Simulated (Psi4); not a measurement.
# B3LYP/aug-cc-pVDZ (sweep point 5) run of CH3N (SMILES C=N)

What is the vertical singlet–triplet gap of CH3N at B3LYP/aug-cc-pVDZ (sweep point 5)? 

Program for the calculation: Psi4 1.11.

4 further runs of the same task are left out: 4 set aside as unsound or not needed.

## (1) The system as given

The species is CH3N (5 atoms), meant as a singlet with charge 0. As SMILES, `C=N`. Geometry: relaxed at PBE0-D4/def2-TZVP.

Bond lengths: C1–N2 1.261 Å, C1–H3 1.096 Å, C1–H4 1.092 Å, N2–H5 1.021 Å. Angles: C1–N2–H5 111.0°, N2–C1–H3 124.9°, N2–C1–H4 118.8°, H3–C1–H4 116.3°.

## (2) A single-point energy at B3LYP/aug-cc-pVDZ (sweep point 5)

Input file ch3n.in:

```
memory 1600 mb

molecule mol {
  0 1
  C     -0.037200    -0.386500     0.038000
  N      0.623200     0.654300    -0.225900
  H     -1.090200    -0.400600     0.342700
  H      0.457500    -1.356900    -0.036200
  H      0.046700     1.489800    -0.118600
  symmetry c1
}

set puream true
set scf_type pk
set dft_radial_points 99
set dft_spherical_points 590
set d_convergence 1e-06
set e_convergence 1e-06

E, wfn = energy("b3lyp/aug-cc-pVDZ", return_wfn=True)
print_variables()
```

The run is started by

```
$ psi4 -i ch3n.in -o ch3n.out -n 1
```

ch3n.out:

```text
[...]
  Running in c1 symmetry.
[...]
  Nuclear repulsion =   33.051917185351492
[...]
  Multiplicity = 1
[...]
  Nalpha       = 8
  Nbeta        = 8
[...]
    Number of basis functions: 73
[...]
   @RKS iter   1:   -94.40991170766034   -3.12184e-01   9.32566e-03 DIIS/ADIIS
[...]
   @RKS iter   8:   -94.64531593110928   -9.96941e-09   5.27237e-07 DIIS
[...]
    Orbital Energies [Eh]
    ---------------------
    Doubly Occupied:
       1A    -14.338315     2A    -10.240617     3A     -0.918787
       4A     -0.629067     5A     -0.511565     6A     -0.437893
       7A     -0.344643     8A     -0.279046
[...]
  @RKS Final Energy:   -94.64531593110928
   => Energetics <=
    Nuclear Repulsion Energy =             33.0519171853514919
    One-Electron Energy =                -192.1943876647136449
    Two-Electron Energy =                  75.3419377308533882
    DFT Exchange-Correlation Energy =     -10.8447831826005299
    Empirical Dispersion Energy =           0.0000000000000000
    VV10 Nonlocal Energy =                  0.0000000000000000
    Total Energy =                        -94.6453159311092804
[...]
 Multipole Moments:
 ------------------------------------------------------------------------------------
     Multipole            Electronic (a.u.)      Nuclear  (a.u.)        Total (a.u.)
 ------------------------------------------------------------------------------------
 L = 1.  Multiply by 2.5417464519 to convert [e a0] to [Debye]
 Dipole X            :          0.5558230           -1.2954626           -0.7396397
 Dipole Y            :          0.4826483           -0.6646495           -0.1820013
 Dipole Z            :         -0.1943620            0.4205186            0.2261566
 Magnitude           :                                                    0.7945679
[...]
```

Wall time 8.4 s (1 thread of Intel Xeon Platinum 8488C (Sapphire Rapids), shared host); peak memory 0.91 GiB.

## (3) The triplet, same level

Input file job.dat:

```
memory 1.6 GB

molecule {
  0 3
  C     -0.037200    -0.386500     0.038000
  N      0.623200     0.654300    -0.225900
  H     -1.090200    -0.400600     0.342700
  H      0.457500    -1.356900    -0.036200
  H      0.046700     1.489800    -0.118600
  symmetry c1
}

set {
  basis                aug-cc-pVDZ
  reference            uks
  puream               true
  scf_type             pk
  dft_radial_points    99
  dft_spherical_points 590
  d_convergence        1e-06
  e_convergence        1e-06
  maxiter              150
}

energy('b3lyp')
print_variables()
```

The run is started by

```
$ psi4 -n 1 job.dat job.out
```

job.out:

```text
[...]
  Running in c1 symmetry.
[...]
  Nuclear repulsion =   33.051917185351492
[...]
  Multiplicity = 3
[...]
  Nalpha       = 9
  Nbeta        = 7
[...]
    Number of basis functions: 73
[...]
   @UKS iter   1:   -94.23618106709279   -1.38453e-01   9.27767e-03 DIIS/ADIIS
[...]
   @UKS iter   9:   -94.48593402074346   -7.82657e-08   7.80542e-07 DIIS
[...]
   @S^2 Observed:                2.006225826E+00
[...]
    Orbital Energies [Eh]
    ---------------------
    Alpha Occupied:
       1A    -14.386831     2A    -10.199491     3A     -0.951874
       4A     -0.647528     5A     -0.536380     6A     -0.463672
       7A     -0.384829     8A     -0.356855     9A     -0.122541
    Alpha Virtual:
      10A     -0.013327    11A      0.009510    12A      0.023568
      13A      0.056959    14A      0.067882    15A      0.085689
      16A      0.110194    17A      0.119611    18A      0.131083
      19A      0.134373    20A      0.140933    21A      0.194304
      22A      0.214517    23A      0.219230    24A      0.252342
      25A      0.296276    26A      0.319062    27A      0.342827
[...]
  @UKS Final Energy:   -94.48593402074346
   => Energetics <=
    Nuclear Repulsion Energy =             33.0519171853514919
    One-Electron Energy =                -191.9301307122137246
    Two-Electron Energy =                  75.2322607682852293
    DFT Exchange-Correlation Energy =     -10.8399812621664609
    Empirical Dispersion Energy =           0.0000000000000000
    VV10 Nonlocal Energy =                  0.0000000000000000
    Total Energy =                        -94.4859340207434570
[...]
 Multipole Moments:
 ------------------------------------------------------------------------------------
     Multipole            Electronic (a.u.)      Nuclear  (a.u.)        Total (a.u.)
 ------------------------------------------------------------------------------------
 L = 1.  Multiply by 2.5417464519 to convert [e a0] to [Debye]
 Dipole X            :          1.0170660           -1.2954626           -0.2783966
 Dipole Y            :          0.9983524           -0.6646495            0.3337028
 Dipole Z            :         -0.3637823            0.4205186            0.0567363
 Magnitude           :                                                    0.4382708
[...]
```

Wall time 13 s (1 thread of Intel Xeon Platinum 8488C (Sapphire Rapids), shared host); peak memory 0.91 GiB.

## (4) Summary of results

Level: B3LYP/aug-cc-pVDZ (sweep point 5).

| quantity | value |
| --- | --- |
| singlet: total energy | -94.64532 Eh |
| singlet: dipole moment | 2.02 D |
| singlet: HOMO energy | -7.59 eV |
| singlet: LUMO energy | -0.90 eV |
| singlet: HOMO–LUMO gap | 6.69 eV |
| triplet: total energy | -94.48593 Eh |
| triplet: dipole moment | 1.11 D |
| triplet: HOMO energy (highest over α and β) | -3.33 eV |
| triplet: ⟨S²⟩ | 2.006 |
| vertical energy of the triplet above the singlet | 4.337 eV |

What this shows: At this shape the triplet lies 4.34 eV (100 kcal/mol) above the singlet.
